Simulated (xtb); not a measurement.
xtb input (GFN1-xTB):

```bash
xtb mol.xyz --gfn 1 --opt tight --chrg 0 --uhf 0
```
mol.xyz:
```
9

C      0.00157892     1.37890846    -0.51669082
S      0.00022170     0.00210942     0.66008152
C     -0.00192304    -1.38218263    -0.50786606
H      0.00294044     2.29930409     0.06551542
H      0.89298680     1.35708081    -1.14457101
H     -0.89029797     1.35934449    -1.14397930
H     -0.00289150    -2.29883840     0.08021161
H     -0.89375252    -1.36436649    -1.13527401
H      0.88953225    -1.36663016    -1.13586572
```

End of the output:

```
  moments of inertia/u·Å² :        0.2836620E+02   0.6721962E+02   0.8921028E+02
rotational constants/cm⁻¹ :        0.5942859E+00   0.2507844E+00   0.1889651E+00

 * 6 selected distances

     #   Z          #   Z                                           value/Å
     1   6 C        4   1 H                                       1.0878525
     1   6 C        5   1 H                                       1.0895550
     1   6 C        6   1 H                                       1.0895550
     3   6 C        7   1 H                                       1.0878525 (min)
     3   6 C        8   1 H                                       1.0895550
     3   6 C        9   1 H                                       1.0895550 (max)

 * 1 distinct bonds (by element types)

   Z      Z             #   av. dist./Å        max./Å        min./Å
   1 H    6 C           6     1.0889875     1.0895550     1.0878525

optimized geometry written to: xtbopt.xyz

           -------------------------------------------------
          | TOTAL ENERGY              -11.150873817731 Eh   |
          | GRADIENT NORM               0.000017287402 Eh/α |
          | HOMO-LUMO GAP               5.394642878611 eV   |
           -------------------------------------------------

------------------------------------------------------------------------
------------------------------------------------------------------------
 total:
 SCF:
 ANC optimizer:
```
